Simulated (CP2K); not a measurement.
# PM6 run of [OF2]+ (SMILES F[O+]F)

Aim: the vertical doublet–quartet gap of [OF2]+ at PM6, from 2 runs. 

The calculation is run with CP2K 2026.2.

14 further runs of the same task are left out: 11 that didn't finish, 3 set aside as unsound or not needed.

## 1. Starting point

[OF2]+ has 3 atoms, charge +1, and is taken as a doublet. SMILES: `F[O+]F`. The shape is that of a PBE0-D4/def2-TZVP optimisation.

Bond lengths: F1–O2 1.297 Å, O2–F3 1.297 Å. Angles: F1–O2–F3 108.0°.

## 2. The energy at PM6

Input file run.inp:

```
&global
  project run
  run_type ENERGY
  print_level MEDIUM
&end global

&force_eval
  method QUICKSTEP
  &dft
    charge 1
    multiplicity 2
    uks T
    &qs
      method PM6
      eps_default 1.0E-10
      &se
        &coulomb
          cutoff [angstrom] 50
          rc_range [angstrom] 0
        &end coulomb
        &exchange
          cutoff [angstrom] 50
          rc_range [angstrom] 0
        &end exchange
      &end se
    &end qs
    &poisson
      periodic NONE
      poisson_solver ANALYTIC
    &end poisson
    &scf
      scf_guess ATOMIC
      eps_scf 1.0E-07
      max_scf 80
      added_mos 2
      &diagonalization
        algorithm STANDARD
      &end diagonalization
      &mixing
        method DIRECT_P_MIXING
        alpha 0.4
      &end mixing
    &end scf
    &print
      &moments
        periodic F
        reference COM
        max_moment 1
      &end moments
      &mo ON
        energies T
        occupation_numbers T
        ndigits 6
        &each
          qs_scf 0
        &end each
        add_last NUMERIC
      &end mo
      &hirshfeld OFF
      &end hirshfeld
    &end print
  &end dft
  &subsys
    &cell
      abc 17.8 16.8 17
      periodic NONE
    &end cell
    &coord
      UNIT bohr
      F      1.7389260    -0.5839443     0.8946152
      O      0.0012094     0.9547085     0.1052011
      F     -1.7401354    -0.3707454    -0.9998352
    &end coord
    &topology
      &center_coordinates
      &end center_coordinates
    &end topology
  &end subsys
&end force_eval
```

On the command line:

```console
$ OMP_NUM_THREADS=1 cp2k.psmp -i run.inp > run.out 2>&1
```

Output, cut to the lines that bear on the results:

```text
CP2K| version string:                                       CP2K version 2026.2
[...]
 GLOBAL| Method name                                                        CP2K
[...]
 GLOBAL| Run type                                                         ENERGY
[...]
                             - Atoms:                                          3
[...]
                             - Spherical basis functions:                     12
[...]
 Number of electrons:                                                         10
[...]
     1 P_Mix/Diag. 0.40E+00    0.0     0.45368560       -42.0182494598 -4.20E+01
[...]
    19 DIIS/Diag.  0.67E-07    0.0     0.00000007       -44.6842566840 -3.48E-13
  *** SCF run converged in    19 steps ***
  Core-core repulsion energy [eV]:                            992.69975774608622
  Core Hamiltonian energy [eV]:                             -1957.29282758510044
  Two-electron integral energy [eV]:                         -502.65478227043155
  Electronic energy [eV]:                                   -2208.62021872031619
  Total energy [eV]:                                        -1215.92046097423008
  Atomic reference energy [eV]:                              1227.66340420812776
  Heat of formation [kcal/mol]:                               270.79872558790458
[...]
 SE_DIPOLE| Moment [Debye]         -0.00134358      -1.06217457      -0.11704968
 SE_DIPOLE| Derivative [a.u.]       0.00000000       0.00000000       0.00000000
 ENERGY| Total FORCE_EVAL ( QS ) energy [hartree]            -44.684256684037294
[...]
```

Wall time 0.22 s (1 thread of Arm Neoverse V2, shared host).

## 3. The quartet at the same level

Input file gas.inp:

```
&GLOBAL
  PROJECT_NAME gas
  RUN_TYPE ENERGY
  PRINT_LEVEL MEDIUM
&END
&FORCE_EVAL
  METHOD Quickstep
  &DFT
    CHARGE 1
    MULTIPLICITY 4
    UNRESTRICTED_KOHN_SHAM T
    &QS
      METHOD PM6
      EPS_DEFAULT 1.0E-10
      &SE
        &COULOMB
          CUTOFF [angstrom] 50
          RC_RANGE [angstrom] 0
        &END
        &EXCHANGE
          CUTOFF [angstrom] 50
          RC_RANGE [angstrom] 0
        &END
      &END
    &END
    &POISSON
      PERIODIC NONE
      POISSON_SOLVER ANALYTIC
    &END
    &SCF
      SCF_GUESS ATOMIC
      EPS_SCF 1.0E-07
      MAX_SCF 40
      &OT ON
        MINIMIZER CG
        PRECONDITIONER FULL_SINGLE_INVERSE
      &END
      &OUTER_SCF
        EPS_SCF 1.0E-07
        MAX_SCF 10
      &END
    &END
    &PRINT
      &MOMENTS
        PERIODIC F
        REFERENCE COM
        MAX_MOMENT 1
      &END
      &MO_CUBES
        NLUMO 3
        NHOMO -1
        WRITE_CUBE F
      &END
      &HIRSHFELD OFF
      &END
    &END
  &END
  &SUBSYS
    &CELL
      ABC [angstrom] 17.8 16.8 17
      PERIODIC NONE
    &END
    &COORD
      UNIT bohr
      F      1.7389260    -0.5839443     0.8946152
      O      0.0012094     0.9547085     0.1052011
      F     -1.7401354    -0.3707454    -0.9998352
    &END
    &TOPOLOGY
      &CENTER_COORDINATES
      &END
    &END
  &END
&END
```

On the command line:

```console
$ OMP_NUM_THREADS=1 cp2k.psmp -i gas.inp -o gas.out
```

Output, cut to the lines that bear on the results:

```text
CP2K| version string:                                       CP2K version 2026.2
[...]
 GLOBAL| Method name                                                        CP2K
[...]
 GLOBAL| Run type                                                         ENERGY
[...]
                             - Atoms:                                          3
[...]
                             - Spherical basis functions:                     12
[...]
 Number of electrons:                                                         11
[...]
     1 OT CG       0.80E-01    0.0     0.22216074       -43.0316687398 -4.30E+01
[...]
    17 OT CG       0.38E+00    0.0     0.00000009       -44.4858419364 -8.38E-13
  *** SCF run converged in    17 steps ***
  Core-core repulsion energy [eV]:                            992.69975774608622
  Core Hamiltonian energy [eV]:                             -1949.64415257414953
  Two-electron integral energy [eV]:                         -507.15385257197767
  Electronic energy [eV]:                                   -2203.22107886013828
  Total energy [eV]:                                        -1210.52132111405217
  Atomic reference energy [eV]:                              1227.66340420812776
  Heat of formation [kcal/mol]:                               395.30585844932830
[...]
 SE_DIPOLE| Moment [Debye]         -0.24681068      -0.86640218      -0.23092386
 SE_DIPOLE| Derivative [a.u.]       0.00000000       0.00000000       0.00000000
 *** WARNING in qs_scf_post_se.F:140 :: Printing of MO cube files not ***
 *** implemented for Semi-Empirical method.                           ***
 ENERGY| Total FORCE_EVAL ( QS ) energy [hartree]            -44.485841936421394
[...]
```

It took 0.91 s on 1 thread of Arm Neoverse V2, shared host.

## 4. Outcome

Level: PM6.

| quantity | value |
| --- | --- |
| doublet: total energy | -44.68426 Eh |
| doublet: HOMO energy (highest over α and β) | -22.45 eV |
| doublet: LUMO energy (lowest over α and β) | -10.58 eV |
| doublet: heat of formation | 270.8 kcal/mol |
| quartet: total energy | -44.48584 Eh |
| quartet: heat of formation | 395.3 kcal/mol |
| vertical energy of the quartet above the doublet | 5.399 eV |

At this shape the quartet lies 5.40 eV (521 kJ/mol) above the doublet.
